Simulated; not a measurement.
A geometry relaxed with PBE0-D3(BJ)/def2-TZVP, charge 0, multiplicity 1:

```xyz
7

C      1.6988     0.0117     0.0662
C      0.4998     0.0035     0.0195
C     -0.9487    -0.0065    -0.0370
H      2.7619     0.0191     0.1077
H     -1.3777     0.1724     0.9516
H     -1.3172    -0.9700    -0.3966
H     -1.3169     0.7700    -0.7115
```

Task: Write the SMILES and the bond lengths and angles.

Result: `C#CC`
Bond lengths (Å): C1–C2 1.200, C1–H4 1.064, C2–C3 1.450, C3–H5 1.092, C3–H6 1.092, C3–H7 1.092. Angles (°): C2–C1–H4 180.0, C1–C2–C3 180.0, C2–C3–H5 110.9, C2–C3–H6 110.9, C2–C3–H7 110.9, H5–C3–H6 108.1, H5–C3–H7 108.1, H6–C3–H7 108.1.
